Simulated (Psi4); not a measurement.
# UHF-D3(BJ)/6-311G(d,p) (DKH3, density fitting) run of C2H2NO (SMILES [H]/N=C/[C]=O)

What is the electrostatic solvation energy at fixed shape (IEF-PCM, ethanol) of C2H2NO at UHF-D3(BJ)/6-311G** (DKH3, density fitting)? 

The calculation is run with Psi4 1.11.

1 further run of the same task is left out (it didn't finish).

## 1. The molecule

The species is C2H2NO (6 atoms), meant as a doublet with charge 0. SMILES: `[H]/N=C/[C]=O`. The shape is that of a GFN2-xTB optimisation.

Bond lengths: N1–C2 1.309 Å, C2–C3 1.341 Å, C3–O4 1.162 Å, N1–H5 1.015 Å, C2–H6 1.103 Å. Angles: N1–C2–C3 126.8°, C2–C3–O4 173.2°, N1–C2–H6 124.5°, C3–C2–H6 108.7°, C2–N1–H5 112.8°.

## 2. The energy at UHF-D3(BJ)/6-311G(d,p) (DKH3, density fitting)

Contents of c2h2no.json:

```json
{
 "schema_name": "qcschema_input",
 "schema_version": 1,
 "molecule": {
  "schema_name": "qcschema_molecule",
  "schema_version": 2,
  "symbols": ["N", "C", "C", "O", "H", "H"],
  "geometry": [-1.06523862, 1.02646144, -2.02336756, -0.19292214, 0.2587791, 0.16013539, 1.41757805, -1.65543788, 0.56368641, 2.79139005, -3.25919175, 1.16830428, -2.26559265, 2.51475304, -1.86404475, -0.68523359, 1.11461716, 1.99530512],
  "molecular_charge": 0,
  "molecular_multiplicity": 2,
  "fix_symmetry": "c1"
 },
 "driver": "energy",
 "model": {
  "method": "hf-d3bj2b",
  "basis": "6-311G**"
 },
 "keywords": {
  "reference": "uhf",
  "scf_type": "df",
  "relativistic": "dkh",
  "dkh_order": 3
 }
}
```

Run with:

```
$ psi4 --qcschema c2h2no.json -n 1 --memory 1600MB
```

stdout:

```text
[...]
  Running in c1 symmetry.
[...]
  Nuclear repulsion =   96.174411284646837
[...]
  Multiplicity = 2
[...]
  Nalpha       = 15
  Nbeta        = 14
[...]
    Number of basis functions: 84
[...]
   @DF-UHF iter   1:  -206.18213227703404   -8.03763e-01   6.04811e-03 ADIIS/DIIS
[...]
   @DF-UHF iter  15:  -206.32498904344490   -2.76148e-08   4.87652e-07 DIIS
[...]
   @S^2 Observed:                8.596277942E-01
[...]
    Orbital Energies [Eh]
    ---------------------
    Alpha Occupied:
       1A    -20.654237     2A    -15.587486     3A    -11.388157
       4A    -11.294645     5A     -1.492003     6A     -1.247933
       7A     -1.021549     8A     -0.764884     9A     -0.716978
      10A     -0.690353    11A     -0.681598    12A     -0.596912
      13A     -0.552530    14A     -0.469114    15A     -0.331119
    Alpha Virtual:
      16A      0.100974    17A      0.170529    18A      0.191190
      19A      0.222277    20A      0.304015    21A      0.437642
      22A      0.470815    23A      0.528303    24A      0.547818
      25A      0.593338    26A      0.628751    27A      0.658151
[...]
  @DF-UHF Final Energy:  -206.32498904344490
   => Energetics <=
    Nuclear Repulsion Energy =             96.1744112846468369
    One-Electron Energy =                -470.7059746405791429
    Two-Electron Energy =                 168.2375126894943662
    Total Energy =                       -206.3249890434449014
  UHF NO Occupations:
  HONO-2 :   13  A 1.9982501
  HONO-1 :   14  A 1.9488770
[...]
 Multipole Moments:
 ------------------------------------------------------------------------------------
     Multipole            Electronic (a.u.)      Nuclear  (a.u.)        Total (a.u.)
 ------------------------------------------------------------------------------------
 L = 1.  Multiply by 2.5417464519 to convert [e a0] to [Debye]
 Dipole X            :          1.6660814           -2.1901451           -0.5240637
 Dipole Y            :         -1.9732792            2.6924041            0.7191249
 Dipole Z            :          0.4759561            0.0858836            0.5618397
 Magnitude           :                                                    1.0523532
[...]
```

The result, in JSON:

```text
{
 "driver": "energy",
 "model": {
  "method": "hf-d3bj2b",
  "basis": "6-311G**"
 },
 "success": true,
 "return_result": -206.3249890434449,
 "properties": {
  "calcinfo_nbasis": 84,
  "calcinfo_nmo": 84,
  "calcinfo_nalpha": 15,
  "calcinfo_nbeta": 14,
  "calcinfo_natom": 6,
  "nuclear_repulsion_energy": 96.17441128464684,
  "return_energy": -206.3249890434449,
  "scf_one_electron_energy": -470.70597464057914,
  "scf_two_electron_energy": 168.23751268949437,
  "scf_dispersion_correction_energy": -0.030938377006963717,
  "scf_dipole_moment": [-0.5240636854654386, 0.7191248565736468, 0.5618397084693887],
  "scf_total_energy": -206.3249890434449,
  "scf_iterations": 15
 }
}
```

Run time: 3 s. Hardware: 1 thread of Intel Xeon 6975P-C (Granite Rapids), shared host; peak memory 0.2 GiB.

## 3. A single-point energy at UHF-D3(BJ)/6-311G(d,p) (DKH3, density fitting, IEF-PCM ethanol)

Contents of calc.py:

```python
import psi4

psi4.set_memory('1600 MB')
psi4.set_num_threads(1)
psi4.set_output_file('output.dat', False)

molecule = psi4.geometry("""
0 2
N     -0.563700     0.543180    -1.070720
C     -0.102090     0.136940     0.084740
C      0.750150    -0.876020     0.298290
O      1.477140    -1.724690     0.618240
H     -1.198900     1.330750    -0.986410
H     -0.362610     0.589830     1.055870
symmetry c1
""")

options = {'reference': 'uhf', 'scf_type': 'df', 'relativistic': 'dkh', 'dkh_order': 3, 'pcm': True}
psi4.set_options(options)
psi4.pcm_helper("""
  Units = Angstrom
  Medium {
    SolverType = IEFPCM
    Solvent = Ethanol
  }
  Cavity {
    Type = GePol
    RadiiSet = Bondi
    Scaling = True
    Area = 0.4
    Mode = Implicit
  }
""")

result = psi4.energy('hf-d3bj2b/6-311G**', molecule=molecule)
print(f'total energy {result:.8f} hartree = {result * 27.211386:.5f} eV')
```

Run with:

```
$ python calc.py
```

output.dat:

```text
[...]
  Running in c1 symmetry.
[...]
  Nuclear repulsion =   96.174411317368453
[...]
  Multiplicity = 2
[...]
  Nalpha       = 15
  Nbeta        = 14
[...]
    Number of basis functions: 84
[...]
   @DF-UHF iter   1:  -206.20379201393655   -8.25099e-01   5.82541e-03 ADIIS/DIIS
[...]
   @DF-UHF iter  14:  -206.33364492647539   -1.56789e-07   9.48720e-07 DIIS
[...]
   @S^2 Observed:                8.611838273E-01
[...]
    Orbital Energies [Eh]
    ---------------------
    Alpha Occupied:
       1A    -20.650734     2A    -15.583689     3A    -11.385526
       4A    -11.288199     5A     -1.490400     6A     -1.242497
       7A     -1.015936     8A     -0.765046     9A     -0.709492
      10A     -0.689575    11A     -0.676224    12A     -0.595801
      13A     -0.548644    14A     -0.468019    15A     -0.328787
    Alpha Virtual:
      16A      0.109874    17A      0.188500    18A      0.209419
      19A      0.227883    20A      0.308854    21A      0.450592
      22A      0.477040    23A      0.532825    24A      0.552127
      25A      0.600798    26A      0.633743    27A      0.664469
[...]
  @DF-UHF Final Energy:  -206.33364492647539
   => Energetics <=
    Nuclear Repulsion Energy =             96.1744113173684525
    One-Electron Energy =                -470.7584853084659926
    Two-Electron Energy =                 168.2913224972778892
    PCM Polarization Energy =              -0.0099550556416507
    Total Energy =                       -206.3336449264753867
  UHF NO Occupations:
  HONO-2 :   13  A 1.9983010
[...]
 Multipole Moments:
 ------------------------------------------------------------------------------------
     Multipole            Electronic (a.u.)      Nuclear  (a.u.)        Total (a.u.)
 ------------------------------------------------------------------------------------
 L = 1.  Multiply by 2.5417464519 to convert [e a0] to [Debye]
 Dipole X            :          1.5512856           -2.1901451           -0.6388595
 Dipole Y            :         -1.8148856            2.6924041            0.8775185
 Dipole Z            :          0.6054858            0.0858836            0.6913694
 Magnitude           :                                                    1.2869234
[...]
```

Standard output:

```text
total energy -206.33364493 hartree = -5614.62446 eV
```

Wall time 6 s (1 thread of Intel Xeon 6975P-C (Granite Rapids), shared host); peak memory 0.22 GiB.

## 4. Outcome

Level: UHF-D3(BJ)/6-311G** (DKH3, density fitting).

```
                                            quantity          value
                             gas phase: total energy  -206.32499 Eh
                            gas phase: dipole moment         2.67 D
       gas phase: HOMO energy (highest over α and β)       -9.01 eV
        gas phase: LUMO energy (lowest over α and β)        2.75 eV
                        gas phase: dispersion energy  -81.23 kJ/mol
                                     gas phase: ⟨S²⟩          0.860
                      IEF-PCM, ethanol: total energy  -206.33364 Eh
                     IEF-PCM, ethanol: dipole moment         3.27 D
IEF-PCM, ethanol: HOMO energy (highest over α and β)       -8.95 eV
 IEF-PCM, ethanol: LUMO energy (lowest over α and β)        2.99 eV
                 IEF-PCM, ethanol: dispersion energy  -81.23 kJ/mol
        IEF-PCM, ethanol: solvent term in the energy   -26.1 kJ/mol
                              IEF-PCM, ethanol: ⟨S²⟩          0.861
    energy change from gas to solvent at fixed shape      -0.236 eV
```

**Reading.** The solvent model (IEF-PCM, ethanol) lowers the energy by 0.24 eV (−22.7 kJ/mol) at the same shape. It holds the electrostatic part alone, without cavity or dispersion terms. ⟨S²⟩ (gas phase) is 0.86 where a pure doublet has 0.75: the reference is spin-contaminated. ⟨S²⟩ (IEF-PCM, ethanol) is 0.86 where a pure doublet has 0.75: the reference is spin-contaminated.
